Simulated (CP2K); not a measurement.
**Pade/SZV-MOLOPT-SR-GTH (core potential) run of C2HF3 (trifluoroethylene)**

What is the vertical singlet–triplet gap of C2HF3 (trifluoroethylene) at Pade/SZV-MOLOPT-SR-GTH (core potential)? 

The results are computed with CP2K 2026.2.

2 further runs of the same task are left out: 2 set aside as unsound or not needed.

## Step 1: The structure to begin with

The species is C2HF3 (6 atoms), meant as a singlet with charge 0. SMILES: `FC=C(F)F`. Geometry: relaxed at PBE0-D4/def2-TZVP.

Bond lengths: F1–C2 1.332 Å, C2–C3 1.320 Å, C3–F4 1.308 Å, C3–F5 1.312 Å, C2–H6 1.080 Å. Angles: F1–C2–C3 120.8°, C2–C3–F4 125.2°, C2–C3–F5 122.9°, F4–C3–F5 111.9°, F1–C2–H6 116.4°, C3–C2–H6 122.8°.

## Step 2: A single-point energy at Pade/SZV-MOLOPT-SR-GTH (core potential)

File molecule.xyz:

```xyz
6

F     -0.886000    -0.775600     1.311900
C     -0.353300     0.181600     0.553600
C      0.342700    -0.121300    -0.526600
F      0.577800    -1.334100    -0.955300
F      0.885500     0.787000    -1.303100
H     -0.524600     1.198400     0.873400
```

File run.inp:

```
&GLOBAL
    PROJECT_NAME run
    RUN_TYPE ENERGY
    PRINT_LEVEL MEDIUM
&END
&FORCE_EVAL
    METHOD Quickstep
    &DFT
        BASIS_SET_FILE_NAME BASIS_MOLOPT
        POTENTIAL_FILE_NAME GTH_POTENTIALS
        CHARGE 0
        MULTIPLICITY 1
        &QS
            METHOD GPW
            EPS_DEFAULT 1.0E-10
        &END
        &MGRID
            CUTOFF 400
            REL_CUTOFF 50
            NGRIDS 4
        &END
        ! cluster boundary conditions
        &POISSON
            PERIODIC NONE
            POISSON_SOLVER MULTIPOLE
        &END
        ! SCF settings
        &SCF
            SCF_GUESS ATOMIC
            EPS_SCF 1.0E-06
            MAX_SCF 150
            ADDED_MOS 3
            &DIAGONALIZATION
                ALGORITHM STANDARD
            &END
            &MIXING
                METHOD DIRECT_P_MIXING
                ALPHA 0.4
            &END
        &END
        ! functional
        &XC
            &XC_FUNCTIONAL PADE
            &END
        &END
        &PRINT
            &MOMENTS
                PERIODIC F
                REFERENCE COM
                MAX_MOMENT 1
            &END
            &MO ON
                ENERGIES T
                OCCUPATION_NUMBERS T
                NDIGITS 6
                &EACH
                    QS_SCF 0
                &END
                ADD_LAST NUMERIC
            &END
            &HIRSHFELD OFF
            &END
        &END
    &END
    &SUBSYS
        &CELL
            ABC [angstrom] 8.8 9.5 9.6
            PERIODIC NONE
        &END
        &TOPOLOGY
            COORD_FILE_NAME molecule.xyz
            COORD_FILE_FORMAT XYZ
            &CENTER_COORDINATES
            &END
        &END
        &KIND F
            BASIS_SET SZV-MOLOPT-SR-GTH-q7
            POTENTIAL GTH-PADE-q7
        &END
        &KIND C
            BASIS_SET SZV-MOLOPT-SR-GTH-q4
            POTENTIAL GTH-PADE-q4
        &END
        &KIND H
            BASIS_SET SZV-MOLOPT-SR-GTH-q1
            POTENTIAL GTH-PADE-q1
        &END
    &END
&END
```

Launch:

```sh
$ OMP_NUM_THREADS=1 cp2k.psmp run.inp > run.out
```

Log:

```text
CP2K| version string:                                       CP2K version 2026.2
[...]
 GLOBAL| Method name                                                        CP2K
[...]
 GLOBAL| Run type                                                         ENERGY
[...]
 DFT| Spin restricted Kohn-Sham (RKS) calculation                            RKS
 DFT| Multiplicity                                                             1
[...]
 DFT| Charge                                                                   0
[...]
 FUNCTIONAL| PADE:
 QS| Method:                                                                 GPW
[...]
 QS| Density cutoff [a.u.]:                                                200.0
[...]
 QS| Relative density cutoff [a.u.]:                                        25.0
[...]
                             - Atoms:                                          6
[...]
                             - Spherical basis functions:                     21
[...]
 Number of electrons:                                                         30
[...]
     1 P_Mix/Diag. 0.40E+00    0.6     1.56214758       -84.1908844977 -8.42E+01
[...]
    14 DIIS/Diag.  0.29E-06    0.5     0.00000041       -84.3169331781 -8.24E-13
  *** SCF run converged in    14 steps ***
[...]
  Overlap energy of the core charge distribution:               0.00000354391466
  Self energy of the core charge distribution:               -217.05165964080791
  Core Hamiltonian energy:                                     62.72669156389988
  Hartree energy:                                              87.41835676575307
  Exchange-correlation energy:                                -17.41032541083905
  Total energy:                                               -84.31693317807934
[...]
                     Mulliken Population Analysis
 #  Atom  Element  Kind  Atomic population                           Net charge
       1     F        1          7.269301                             -0.269301
       2     C        2          3.879609                              0.120391
       3     C        2          3.529459                              0.470541
       4     F        1          7.249463                             -0.249463
       5     F        1          7.255033                             -0.255033
       6     H        3          0.817135                              0.182865
 # Total charge                             30.000000                  0.000000
[...]
  Dipole moment [Debye]
    X= -0.3192975E+00 Y=  0.1613956E+01 Z=  0.5800039E+00  Total=      1.7444796
 ENERGY| Total FORCE_EVAL ( QS ) energy [hartree]            -84.316933178079339
[...]
```

It took 12 s on 1 thread of Intel Xeon Platinum 8488C (Sapphire Rapids), shared host; peak memory 0.67 GiB.

## Step 3: The triplet, same level

molecule.xyz is that of step 2.

File job.inp:

```
&FORCE_EVAL
 METHOD QS
 &DFT
  BASIS_SET_FILE_NAME BASIS_MOLOPT
  POTENTIAL_FILE_NAME GTH_POTENTIALS
  CHARGE 0
  MULTIPLICITY 3
  UKS T
  &QS
   METHOD GPW
   EPS_DEFAULT 1.0E-10
  &END
  &MGRID
   CUTOFF 400
   REL_CUTOFF 50
   NGRIDS 4
  &END
  &POISSON
   PERIODIC NONE
   POISSON_SOLVER MULTIPOLE
  &END
  &SCF
   SCF_GUESS ATOMIC
   EPS_SCF 1.0E-06
   MAX_SCF 50
   &OT ON
    MINIMIZER DIIS
    PRECONDITIONER FULL_ALL
   &END
   &OUTER_SCF
    EPS_SCF 1.0E-06
    MAX_SCF 5
   &END
  &END
  &XC
   &XC_FUNCTIONAL PADE
   &END
  &END
  &PRINT
   &MOMENTS
    PERIODIC F
    REFERENCE COM
    MAX_MOMENT 1
   &END
   &MO_CUBES
    NLUMO 5
    NHOMO -1
    WRITE_CUBE F
   &END
   &HIRSHFELD OFF
   &END
  &END
 &END
 &SUBSYS
  &CELL
   ABC [angstrom] 8.8 9.5 9.6
   PERIODIC NONE
  &END
  &TOPOLOGY
   COORD_FILE_NAME molecule.xyz
   COORD_FILE_FORMAT XYZ
   &CENTER_COORDINATES
   &END
  &END
  &KIND F
   BASIS_SET SZV-MOLOPT-SR-GTH-q7
   POTENTIAL GTH-PADE-q7
  &END
  &KIND C
   BASIS_SET SZV-MOLOPT-SR-GTH-q4
   POTENTIAL GTH-PADE-q4
  &END
  &KIND H
   BASIS_SET SZV-MOLOPT-SR-GTH-q1
   POTENTIAL GTH-PADE-q1
  &END
 &END
&END

&GLOBAL
 PROJECT_NAME job
 RUN_TYPE ENERGY
 PRINT_LEVEL MEDIUM
&END
```

Launch:

```sh
$ OMP_NUM_THREADS=1 cp2k.psmp job.inp > job.out
```

Log:

```text
CP2K| version string:                                       CP2K version 2026.2
[...]
 GLOBAL| Method name                                                        CP2K
[...]
 GLOBAL| Run type                                                         ENERGY
[...]
 DFT| Spin unrestricted (spin-polarized) Kohn-Sham calculation               UKS
 DFT| Multiplicity                                                             3
[...]
 DFT| Charge                                                                   0
[...]
 FUNCTIONAL| PADE:
 QS| Method:                                                                 GPW
[...]
 QS| Density cutoff [a.u.]:                                                200.0
[...]
 QS| Relative density cutoff [a.u.]:                                        25.0
[...]
                             - Atoms:                                          6
[...]
                             - Spherical basis functions:                     21
[...]
 Number of electrons:                                                         16
[...]
     1 OT DIIS     0.15E+00    1.3     0.17204511       -82.3351918062 -8.23E+01
[...]
    26 OT DIIS     0.15E+00    0.9     0.00000085       -84.1381456702 -1.24E-10
  *** SCF run converged in    26 steps ***
[...]
  Overlap energy of the core charge distribution:               0.00000354391466
  Self energy of the core charge distribution:               -217.05165964080791
  Core Hamiltonian energy:                                     63.13513160971831
  Hartree energy:                                              87.24247400913761
  Exchange-correlation energy:                                -17.46409519219106
  Total energy:                                               -84.13814567022838
[...]
                     Mulliken Population Analysis
 #  Atom  Element  Kind  Atomic population (alpha,beta) Net charge  Spin moment
       1     F        1         3.692384     3.555292    -0.247676     0.137092
       2     C        2         2.390612     1.491459     0.117929     0.899154
       3     C        2         2.163452     1.384700     0.451848     0.778752
       4     F        1         3.678018     3.564747    -0.242765     0.113272
       5     F        1         3.678441     3.567979    -0.246420     0.110462
       6     H        3         0.397093     0.435824     0.167084    -0.038731
 # Total charge and spin       16.000000    14.000000     0.000000     2.000000
[...]
  Dipole moment [Debye]
    X= -0.3632789E+00 Y=  0.1455449E+01 Z=  0.6378970E+00  Total=      1.6300970
[...]
 HOMO - LUMO gap [eV] :    3.874262
 ENERGY| Total FORCE_EVAL ( QS ) energy [hartree]            -84.138145670228383
[...]
```

Run time: 33 s. Hardware: 1 thread of Intel Xeon Platinum 8488C (Sapphire Rapids), shared host; peak memory 0.72 GiB.

## Step 4: Outcome

Level: Pade/SZV-MOLOPT-SR-GTH (core potential).

| quantity | value |
| --- | --- |
| singlet: total energy | -84.31693 Eh |
| singlet: dipole moment | 1.74 D |
| singlet: HOMO energy | -6.84 eV |
| singlet: LUMO energy | -1.11 eV |
| singlet: HOMO–LUMO gap | 5.73 eV |
| triplet: total energy | -84.13815 Eh |
| triplet: dipole moment | 1.63 D |
| triplet: HOMO energy (highest over α and β) | -1.68 eV |
| triplet: ⟨S²⟩ | 2.002 |
| vertical energy of the triplet above the singlet | 4.865 eV |

In words: At this shape the triplet lies 4.87 eV (469 kJ/mol) above the singlet. In a minimal basis such a difference can be off by several eV, whatever the method.
